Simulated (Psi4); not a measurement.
# SF (SMILES F[S]) at UM06-L/cc-pVTZ

Aim: the energy change on altering one bond length of SF at UM06-L/cc-pVTZ, from 2 runs. 

The results are computed with Psi4 1.11.

11 further runs of the same task are left out: 11 that didn't finish.

**1. The system as given**

SF has 2 atoms, charge 0, and is taken as a doublet. As SMILES, `F[S]`. The coordinates come from a PBE0-D4/def2-TZVP relaxation.

Bond lengths: F1–S2 1.594 Å.

**2. A single-point energy at UM06-L/cc-pVTZ**

job.inp

```
memory 2200 MB

molecule {
  0 2
  F      0.00000000     0.00000000     0.03046239
  S      0.00000000     0.00000000     3.04323385
  units au
  symmetry c1
}

set reference uks
set puream true
set e_convergence 1e-09
set d_convergence 1e-08
set scf_type pk
set dft_radial_points 99
set dft_spherical_points 590
set maxiter 100

energy('m06-l/cc-pVTZ')
```

Launch:

```console
$ psi4 job.inp job.out -n 1
```

job.out:

```text
[...]
  Running in c1 symmetry.
[...]
  Nuclear repulsion =   47.796522873328072
[...]
  Multiplicity = 2
[...]
  Nalpha       = 13
  Nbeta        = 12
[...]
    Number of basis functions: 64
[...]
   @UKS iter   1:  -497.96009926458265   -2.05694e-01   4.67968e-03 ADIIS/DIIS
[...]
   @UKS iter  12:  -497.98455272573199   -7.95808e-13   4.23127e-09 DIIS
[...]
   @S^2 Observed:                7.544146865E-01
[...]
    Orbital Energies [Eh]
    ---------------------
    Alpha Occupied:
       1A    -88.632343     2A    -24.556181     3A     -7.972507
       4A     -5.888933     5A     -5.887315     6A     -5.868744
       7A     -1.228685     8A     -0.692615     9A     -0.475312
      10A     -0.457288    11A     -0.440040    12A     -0.271019
      13A     -0.234092
    Alpha Virtual:
      14A     -0.083839    15A      0.279005    16A      0.288085
      17A      0.293979    18A      0.294700    19A      0.304966
      20A      0.312209    21A      0.341006    22A      0.369340
      23A      0.494358    24A      0.767402    25A      0.783327
[...]
  @UKS Final Energy:  -497.98455272573199
   => Energetics <=
    Nuclear Repulsion Energy =             47.7965228733280725
    One-Electron Energy =                -783.9129572360506018
    Two-Electron Energy =                 274.2268171794168552
    DFT Exchange-Correlation Energy =     -36.0949355424262706
    Empirical Dispersion Energy =           0.0000000000000000
    VV10 Nonlocal Energy =                  0.0000000000000000
    Total Energy =                       -497.9845527257319873
[...]
 Multipole Moments:
 ------------------------------------------------------------------------------------
     Multipole            Electronic (a.u.)      Nuclear  (a.u.)        Total (a.u.)
 ------------------------------------------------------------------------------------
 L = 1.  Multiply by 2.5417464519 to convert [e a0] to [Debye]
 Dipole X            :          0.0000000            0.0000000            0.0000000
 Dipole Y            :          0.0000000            0.0000000            0.0000000
 Dipole Z            :         -0.6908758            0.9590779            0.2682022
 Magnitude           :                                                    0.2682022
[...]
```

Wall time 29 s (1 thread of Intel Xeon at 2.50GHz (Skylake/Cascade Lake), shared host); peak memory 0.92 GiB.

**3. The distorted shape, same level**

job.in

```
memory 2.2 GB

molecule system {
  0 2
  F
  S 1 r2

  r2 = 3.5074
  units angstrom
  symmetry c1
}

set basis cc-pVTZ
set reference uks
set puream true
set e_convergence 1e-09
set d_convergence 1e-08
set scf_type pk
set dft_radial_points 99
set dft_spherical_points 590
set maxiter 100

e, wfn = energy("m06-l", return_wfn=True)
oeprop(wfn, "LOWDIN_CHARGES", "DIPOLE", "MULLIKEN_CHARGES")
```

Launch:

```console
$ psi4 -i job.in -o job.out -n 1
```

job.out:

```text
[...]
  Running in c1 symmetry.
[...]
  Nuclear repulsion =   21.725927563574157
[...]
  Multiplicity = 2
[...]
  Nalpha       = 13
  Nbeta        = 12
[...]
    Number of basis functions: 64
[...]
   @UKS iter   1:  -497.45989055651739   -1.35538e-01   1.12149e-02 DIIS/ADIIS
[...]
   @UKS iter  23:  -497.85707493479492   -1.88720e-11   3.94133e-09 DIIS
[...]
   @S^2 Observed:                1.759415179E+00
[...]
    Orbital Energies [Eh]
    ---------------------
    Alpha Occupied:
       1A    -88.623117     2A    -24.535338     3A     -7.963749
       4A     -5.881133     5A     -5.881095     6A     -5.861836
       7A     -1.060982     8A     -0.708347     9A     -0.358918
      10A     -0.356386    11A     -0.319879    12A     -0.317492
      13A     -0.279484
    Alpha Virtual:
      14A     -0.274293    15A      0.260027    16A      0.261942
      17A      0.291833    18A      0.292329    19A      0.292726
      20A      0.293309    21A      0.296134    22A      0.299587
      23A      0.309928    24A      0.712161    25A      0.749609
[...]
  @UKS Final Energy:  -497.85707493479492
   => Energetics <=
    Nuclear Repulsion Energy =             21.7259275635741567
    One-Electron Energy =                -732.2067991072497080
    Two-Electron Energy =                 248.6151948767735291
    DFT Exchange-Correlation Energy =     -35.9913982678928903
    Empirical Dispersion Energy =           0.0000000000000000
    VV10 Nonlocal Energy =                  0.0000000000000000
    Total Energy =                       -497.8570749347949231
[...]
 Multipole Moments:
 ------------------------------------------------------------------------------------
     Multipole            Electronic (a.u.)      Nuclear  (a.u.)        Total (a.u.)
 ------------------------------------------------------------------------------------
 L = 1.  Multiply by 2.5417464519 to convert [e a0] to [Debye]
 Dipole X            :          0.0000000            0.0000000            0.0000000
 Dipole Y            :          0.0000000            0.0000000            0.0000000
 Dipole Z            :         -1.6269533            2.1099486            0.4829953
 Magnitude           :                                                    0.4829953
[...]
  Mulliken Charges: (a.u.)
   Center  Symbol    Alpha    Beta     Spin     Total
       1     F     4.07897  4.99664 -0.91767 -0.07561
       2     S     8.92103  7.00336  1.91767  0.07561
   Total alpha = 13.00000, Total beta = 12.00000, Total charge =  0.00000
  Lowdin Charges: (a.u.)
   Center  Symbol    Alpha    Beta     Spin     Total
       1     F     4.07869  4.99593 -0.91725 -0.07462
       2     S     8.92131  7.00407  1.91725  0.07462
  Total alpha = 13.00000, Total beta = 12.00000, Total charge =  0.00000
[...]
```

Run time: 41 s. Hardware: 1 thread of Intel Xeon at 2.50GHz (Skylake/Cascade Lake), shared host; peak memory 0.83 GiB.

**4. Summary of results**

Level: UM06-L/cc-pVTZ.

| quantity | value |
| --- | --- |
| first shape: total energy | -497.98455 Eh |
| first shape: dipole moment | 0.68 D |
| first shape: HOMO energy (highest over α and β) | -5.92 eV |
| first shape: LUMO energy (lowest over α and β) | -5.29 eV |
| first shape: ⟨S²⟩ | 0.754 |
| distorted shape: total energy | -497.85707 Eh |
| distorted shape: dipole moment | 1.23 D |
| distorted shape: HOMO energy (highest over α and β) | -6.67 eV |
| distorted shape: ⟨S²⟩ | 1.759 |
| energy change with the F1–S2 bond stretched from 1.594 to 3.507 Å | 3.469 eV |

**Reading.** With the F1–S2 bond stretched from 1.594 to 3.507 Å the energy rises by 3.47 eV (335 kJ/mol). The first shape isn't relaxed at this level, so the change isn't measured from a minimum. ⟨S²⟩ (distorted shape) is 1.76 where a pure doublet has 0.75: the reference is spin-contaminated.
